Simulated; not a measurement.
A run for the program: U-PBE0/def2-TZVPP on Si2, 2S+1 = 3, a spin state set in the input, which need not be the lowest.

Input:
```yaml
crystal:
  periodic: [false, false, false]
  atoms:
    - {symbol: Si, position_ang: [0.00000000, 0.00000000, 0.00000000]}
    - {symbol: Si, position_ang: [0.00000000, 0.00000000, 2.10900000]}
basis:
  gaussian:
    orbitals: def2-TZVPP
hamiltonian:
  xc: {name: PBE0}
magnetization: {spin_polarized: true, initial_magnetization: 2}
relax: {f_tol: 0.002, max_steps: 120}
```

### Question
Predict the final total energy.

### Answer
-578.6218 hartree.

### Question
How many basis functions does it have, and what does it roughly cost on one machine?

### Answer
84 functions; very roughly 26 core-seconds.
